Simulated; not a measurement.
# r2SCAN/6-31G run of C2 (SMILES [C]#[C])

What is the energy change on altering one bond length of C2 at r2SCAN/6-31G? 

The results are computed with an electronic-structure code.

64 further runs of the same task are left out: 24 that didn't finish, 40 set aside as unsound or not needed.

## 1. The system as given

C2 has 2 atoms, charge 0, and is taken as a singlet. As SMILES, `[C]#[C]`. Geometry: relaxed at PBE0-D4/def2-TZVP.

Bond lengths: C1–C2 1.246 Å.

## 2. The energy at r2SCAN/6-31G

File input.yaml:

```yaml
crystal:
  periodic: [false, false, false]
  atoms:
    - {symbol: C, position_ang: [0.000000, -0.000000, -0.042700]}
    - {symbol: C, position_ang: [-0.000000, 0.000000, 1.203460]}
basis:
  gaussian:
    orbitals: 6-31G
accuracy: high
hamiltonian:
  xc: r2scan
```

Started as:

```
dft run input.yaml --threads 1 --pin off --max-ram 3480MiB --events-out events.jsonl --progress --plain --runs-dir runs
```

Log:

```text
Warning: RAYON_NUM_THREADS=1 ignored (pool sized by the plan → 1); use --threads N
Functional definition: r2SCAN
  name "r2SCAN"
  parameter k0 = 0.174
  parameter k1 = 0.065
  parameter a1 = 4.9479
  exchange = r2scan_x(k0 = k0, k1 = k1, a1 = a1)
  correlation = r2scan_c
413 factors; integrals over basis functions are off by at most 2.3e-9 eV
mean field evaluation 1: about -2062.4424 eV, gradient 1.4e1 eV
mean field evaluation 2: about -2062.8114 eV, gradient 9.2e0 eV
mean field evaluation 4: about -2063.1025 eV, gradient 7.9e-2 eV
mean field evaluation 8: about -2063.1019 eV, gradient 1.4e-2 eV
mean field evaluation 16: about -2063.1019 eV, gradient 4.7e-8 eV
mean field -2063.10188591 eV, -75.8175958864 hartree, gradient 1.7e-8 eV, S^2 0.000000; 0 other end points of the search recorded, 0 dependent functions left out
reference -2063.10188620 eV, -75.8175958971 hartree; 6, 6 occupied and 12, 12 virtual orbitals, 413 factors
Total energy: -2063.10188620 eV, -75.8175958971 hartree
```

It took 1.1 s on 1 thread of Arm Neoverse V1, shared host.

## 3. The distorted shape

File input.yaml:

```yaml
crystal:
  periodic: [false, false, false]
  atoms:
    - symbol: C
      position_ang: [0.000000, -0.000000, -0.354240]
    - symbol: C
      position_ang: [-0.000000, 0.000000, 1.203460]
basis:
  gaussian:
    orbitals: 6-31G
hamiltonian:
  xc: {name: r2SCAN}
accuracy: high
```

Started as:

```
dft run input.yaml --threads 1 --pin off --max-ram 3480MiB --events-out events.jsonl --progress --plain --runs-dir runs
```

Log:

```text
Warning: RAYON_NUM_THREADS=1 ignored (pool sized by the plan → 1); use --threads N
Functional definition: r2SCAN
  name "r2SCAN"
  parameter k0 = 0.174
  parameter k1 = 0.065
  parameter a1 = 4.9479
  exchange = r2scan_x(k0 = k0, k1 = k1, a1 = a1)
  correlation = r2scan_c
419 factors; integrals over basis functions are off by at most 2.6e-9 eV
mean field evaluation 1: about -2061.2436 eV, gradient 7.1e0 eV
mean field evaluation 2: about -2060.8397 eV, gradient 9.8e0 eV
mean field evaluation 4: about -2061.0687 eV, gradient 6.8e0 eV
mean field evaluation 8: about -2061.3773 eV, gradient 2.9e0 eV
mean field evaluation 16: about -2061.4693 eV, gradient 1.8e-4 eV
mean field evaluation 32: about -2061.3116 eV, gradient 2.7e-1 eV
mean field -2061.46932353 eV, -75.7576003255 hartree, gradient 2.3e-9 eV, S^2 0.000000; 9 other end points of the search recorded, 0 dependent functions left out
reference -2061.46932382 eV, -75.7576003364 hartree; 6, 6 occupied and 12, 12 virtual orbitals, 419 factors
Total energy: -2061.46932382 eV, -75.7576003364 hartree
```

Wall time 4.5 s (1 thread of Arm Neoverse V1, shared host); peak memory 0.09 GiB.

## 4. Outcome

At r2SCAN/6-31G:

```
                                                         quantity         value
                                        first shape: total energy  -75.81760 Eh
                                    distorted shape: total energy  -75.75760 Eh
energy change with the C1–C2 bond stretched from 1.246 to 1.558 Å      1.633 eV
```

With the C1–C2 bond stretched from 1.246 to 1.558 Å the energy rises by 1.63 eV (158 kJ/mol). The first shape isn't relaxed at this level, so the change isn't measured from a minimum.
